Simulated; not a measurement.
The input, for the program:

```yaml
crystal:
  periodic: [false, false, false]
  atoms:
    - {symbol: Al, position_ang: [0.008799, -0.080504, -0.000522]}
    - {symbol: H, position_ang: [-0.156076, 1.093710, -1.221809]}
    - {symbol: H, position_ang: [-0.079455, 1.061287, 1.235772]}
basis:
  gaussian: {orbitals: cc-pVDZ}
total_charge: -1
magnetization: {spin_polarized: false}
correlation: {method: ccsdt_q_b, electrons: outside_noble_gas}
scf: {lower_state_search: off}
```

```sh
$ dft run in.yaml --threads 1 --pin off --events-out ev --progress --plain --max-ram 2393MiB
```

Task: Roughly how long does this take on 1 thread of Intel Xeon 6975P-C, shared host, and how much host memory?

Result: 0.42 s wall and 0.14 GiB.

```
these checks for a lower state are left out or cut short: stability, starts, cluster_reference, orbital_swaps, neighbouring_geometries, increment
507 factors; integrals over basis functions are off by at most 1.6e-7 eV
mean field evaluation 1: about -6612.5028 eV, gradient 7.3e0 eV
mean field evaluation 2: about -6612.5039 eV, gradient 7.3e0 eV
mean field evaluation 4: about -6612.8835 eV, gradient 4.0e-1 eV
mean field evaluation 8: about -6612.8852 eV, gradient 2.9e-4 eV
mean field -6612.88519818 eV, -243.0190486585 hartree, gradient 2.4e-6 eV, S^2 0.000000; 0 other end points of the search recorded, 0 dependent functions left out
5 core orbitals not correlated: weight in the atoms' cores, before any rotation towards them, 1.000 or more for the frozen orbitals, at most 0.000 for the correlated occupied ones
reference -6612.88519818 eV, -243.0190486585 hartree; 3, 3 occupied and 20, 20 virtual orbitals, 507 factors
second order -2.11525640 eV of doubles, -0.00000000 eV of singles
cycle   1  -2.60841481 eV  change   -4.9e-1 eV  update   7.2e-2
cycle   2  -2.89558091 eV  change   -2.9e-1 eV  update   3.4e-2
cycle   3  -2.91224118 eV  change   -1.7e-2 eV  update   1.2e-2
cycle   4  -2.91703167 eV  change   -4.8e-3 eV  update   5.6e-3
cycle   5  -2.91611218 eV  change    9.2e-4 eV  update   2.2e-3
cycle   6  -2.91569925 eV  change    4.1e-4 eV  update   9.7e-4
cycle   7  -2.91635262 eV  change   -6.5e-4 eV  update   3.8e-4
cycle   8  -2.91625512 eV  change    9.8e-5 eV  update   1.4e-4
cycle   9  -2.91615319 eV  change    1.0e-4 eV  update   3.9e-5
cycle  10  -2.91619279 eV  change   -4.0e-5 eV  update   1.1e-5
cycle  11  -2.91619552 eV  change   -2.7e-6 eV  update   3.8e-6
cycle  12  -2.91619629 eV  change   -7.7e-7 eV  update   1.4e-6
cycle  13  -2.91619505 eV  change    1.2e-6 eV  update   4.8e-7
cycle  14  -2.91619522 eV  change   -1.8e-7 eV  update   1.7e-7
perturbative correction -0.00206467 eV, -0.0000758750 hartree
Total energy: -6615.80345807 eV, -243.1262927314 hartree
Checks for a lower state left out: stability, starts, cluster_reference, orbital_swaps, neighbouring_geometries, increment
```
